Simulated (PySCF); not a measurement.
**One shape, several levels: SiF2 (SMILES F[Si]F)**

Aim: a comparison of 6 runs (B2PLYP/def2-TZVP, BHLYP/def2-TZVP, CAM-B3LYP/def2-TZVP, SVWN5/def2-TZVP, wB97M-V/def2-TZVP, wB97X/def2-TZVP) of SiF2. Input form: a Python script.

The results are computed with PySCF 2.14.0.

3 further runs of the same task are left out: 3 set aside as unsound or not needed. Runs told in other sessions of the task aren't counted.

## (1) The molecule

The species is SiF2 (3 atoms), meant as a singlet with charge 0. SMILES: `F[Si]F`. The coordinates come from a PBE0-D4/def2-TZVP relaxation.

Bond lengths: F1–Si2 1.602 Å, Si2–F3 1.602 Å. Angles: F1–Si2–F3 100.6°.

## (2) A single-point energy at B2PLYP/def2-TZVP (run 1)

Input file calc.py:

```python
from pyscf import gto, dft, mp

mol = gto.Mole()
mol.atom = [
    ('F', (0.166300, 1.246800, 0.229400)),
    ('Si', (-0.594900, -0.046400, -0.330100)),
    ('F', (0.428600, -1.200400, 0.100700)),
]
mol.max_memory = 1860
mol.charge = 0
mol.basis = 'def2-tzvp'
mol.verbose = 4
mol.build()

mf = dft.RKS(mol, xc='0.53*HF + 0.47*B88, 0.73*LYP')
mf.conv_tol = 1e-10
mf.grids.level = 5
mf.kernel()
if not mf.converged:
    mf = mf.newton().run(mf.mo_coeff, mf.mo_occ)

pt = mp.MP2(mf, frozen=7).run()
e_tot = mf.e_tot + 0.27 * pt.e_corr
print('PT2 part  %.8f' % (0.27 * pt.e_corr))
print(f'total energy: {e_tot:.8f} hartree')
```

Started as:

```bash
$ OMP_NUM_THREADS=1 python calc.py
```

Output:

```text
PySCF version 2.14.0

[... 71 lines left out ...]
converged SCF energy = -488.965553624692
[... 1 line left out ...]
******** <class 'pyscf.mp.mp2.RMP2'> ********
nocc = 9, nmo = 92
frozen orbitals 7
E(RMP2) = -489.676870914404  E_corr = -0.711317289711679
E(SCS-RMP2) = -489.658869434752  E_corr = -0.69331581005972
E_corr(same-spin) = -0.184921081839571
E_corr(oppo-spin) = -0.526396207872108
PT2 part  -0.19205567
total energy: -489.15760929 hartree
```

It took 10 s on 1 thread of Arm Neoverse V1, shared host; peak memory 0.48 GiB.

## (3) The energy at BHLYP/def2-TZVP (run 2)

Input file run.py:

```python
from pyscf import gto, dft

mol = gto.M(
    atom='F 0.166300 1.246800 0.229400; Si -0.594900 -0.046400 -0.330100; F 0.428600 -1.200400 0.100700',
    verbose=3,
    spin=0,
    basis='def2-tzvp',
    max_memory=1860,
)

mf = dft.RKS(mol)
mf.xc = 'bhandhlyp'
mf.grids.level = 5
mf.conv_tol = 1e-10
mf.kernel()
if not mf.converged:
    mf = mf.newton().run(mf.mo_coeff, mf.mo_occ)

e_tot = mf.e_tot
print('E(%s) = %.9f' % ('BHLYP', e_tot))
```

Started as:

```bash
$ OMP_NUM_THREADS=1 python run.py
```

Output:

```text
converged SCF energy = -489.306882374366
E(BHLYP) = -489.306882374
```

Run time: 9.6 s. Hardware: 1 thread of Arm Neoverse V1, shared host; peak memory 0.48 GiB.

Runs 3 to 5 aren't shown in full; the table further down has their settings and results.

## (4) The energy at wB97X/def2-TZVP (run 6)

Input file start.xyz:

```xyz
3
F2Si
F      0.166300     1.246800     0.229400
Si    -0.594900    -0.046400    -0.330100
F      0.428600    -1.200400     0.100700
```

Input file input.py:

```python
from pyscf import gto, dft

mol = gto.Mole()
mol.atom = 'start.xyz'
mol.basis = 'def2-tzvp'
mol.verbose = 4
mol.max_memory = 1860
mol.build()

mf = dft.RKS(mol, xc='wb97x')
mf.grids.level = 5
mf.conv_tol = 1e-10
mf.kernel()
if not mf.converged:
    mf = mf.newton().run(mf.mo_coeff, mf.mo_occ)

etot = mf.e_tot
print('E(%s) = %.9f' % ('WB97X', etot))
```

Started as:

```bash
$ OMP_NUM_THREADS=1 python input.py
```

Output:

```text
PySCF version 2.14.0

[... 70 lines left out ...]
converged SCF energy = -489.324183913597
E(WB97X) = -489.324183914
```

Wall time 16 s (1 thread of Arm Neoverse V1, shared host); peak memory 0.48 GiB.

## (5) All runs side by side

```tsv
run	level	frozen core orbitals	nlc grid	energy (Eh)	dipole moment (D)	HOMO energy (eV)	LUMO energy (eV)	wall time
1	B2PLYP/def2-TZVP	7	–	-489.157609	1.23	-9.35	-0.95	10 s
2	BHLYP/def2-TZVP	–	–	-489.306882	1.26	-9.42	-1.24	9.6 s
3	CAM-B3LYP/def2-TZVP	–	–	-489.343283	1.18	-9.69	-1.02	17 s
4	SVWN5/def2-TZVP	–	–	-486.969850	1.06	-7.22	-3.14	6.9 s
5	wB97M-V/def2-TZVP	–	1	-489.319543	1.19	-10.48	-0.05	40 s
6	wB97X/def2-TZVP	–	–	-489.324184	1.08	-10.68	0.03	16 s
```

## (6) Summary of results

```
            quantity          value
 run 6: total energy  -489.32418 Eh
run 6: dipole moment         1.08 D
  run 6: HOMO energy      -10.68 eV
  run 6: LUMO energy        0.03 eV
run 6: HOMO–LUMO gap       10.71 eV
```

What this shows: The dipole moment (its size) runs from 1.06 D (SVWN5/def2-TZVP) to 1.26 D (BHLYP/def2-TZVP). The HOMO–LUMO gap runs from 4.09 eV (SVWN5/def2-TZVP) to 10.71 eV (wB97X/def2-TZVP). Totals of different functionals can't be ranked against each other. All runs together took 99 s, the longest 40 s.
